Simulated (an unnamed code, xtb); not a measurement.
Pulling on the N1–H2 bond in NH3 (SMILES N) (multiplicity 1 held, fragments rigid). Energies count from the point at 1.014 Å.
Geometry at that point (charge 0, multiplicity 1):
```xyz
4

N      0.0004    -0.0009     0.1116
H     -0.5856    -0.7374    -0.2646
H     -0.3489     0.8782    -0.2523
H      0.9319    -0.1345    -0.2646
```

R- and RO- levels are restricted; in cc, def2 and unpolarised 6-31G sets they are followed outwards from rest. Unrestricted levels (U-) break spin symmetry where that is lower. Active spaces are followed from a long bond inwards. Levels need not reach the same state.

Cores are frozen in the correlated methods.

Programs: unnamed code (Gaussian basis) for Hartree–Fock, density functionals and correlated methods; xtb for the GFN methods. Values without a source in brackets are computed. The GFN methods have no spin term and hold the electronic entropy of 300 K.

Energies in kJ/mol.

```csv
R (Å),GFN2-xTB,U-SCS-MP2/cc-pVDZ,R-CCSDT/cc-pVDZ,"CASSCF(2,2)/cc-pVDZ","FIC-MRCISD+Q on CASSCF(2,2)/cc-pVDZ"
0.811,141,155,156,157,156
0.912,26,32,33,34,33
1.014,0,0,0,0,0
1.115,16,16,15,13,15
1.216,53,57,54,50,55
1.368,120,137,131,121,131
1.520,191,257,209,192,209
1.774,300,395,315,286,315
2.027,388,434,384,344,382
2.331,466,447,424,377,421
2.737,529,451,443,392,440
3.243,566,452,449,396,446
```

Doubts at one or more of the structures used: a spin-contaminated determinant (U-SCS-MP2/cc-pVDZ); a restricted determinant that unrestricted orbitals would lower (R-CCSDT/cc-pVDZ); other coupled-cluster roots lie near (R-CCSDT/cc-pVDZ); T1 above 0.05 (R-CCSDT/cc-pVDZ).

The unnamed code is an electronic-structure program.
